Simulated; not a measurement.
The structure below was handed to an optimiser as a first guess. Propyne (intended: SMILES C#CC), every atom displaced at random, sigma 0.30 A.

```xyz
7

C     -0.9302    -0.4072     0.1531
C      0.6109     0.2193     0.1506
C      1.8957     0.2638    -0.1875
H     -1.0164    -1.0767    -0.3315
H     -1.4108     1.0094    -0.9966
H     -1.6874    -0.2245     0.5808
H      2.5382     0.2158     0.6311
```
Charge 0, spin multiplicity 1.

Q: What does the optimisation end at, by PBE/def2-TZVP, restricted?

A: After 8 energy evaluations the energy has fallen by 8.10 eV and the intended bonds are there. Against the start: Newly counted as bonds: C1–H5 (1.89 → 1.10 Å). The end point (C3v): minimum.

Final geometry:
```xyz
7

C     -0.9323    -0.1197    -0.1520
C      0.4907     0.0634     0.0800
C      1.6768     0.2155     0.2734
H     -1.1376    -1.1068    -0.5930
H     -1.3229     0.6444    -0.8409
H     -1.4994    -0.0467     0.7882
H      2.7247     0.3498     0.4444
```

Bonds are judged by distance (1.2 times the sum of covalent radii, 1.32 for bridging hydrogen, 1.5 where pieces are held stiffly; atoms across a flat four-ring of two O, N, S or halogen bridges, and doubly bridged s-block atoms, are not joined).
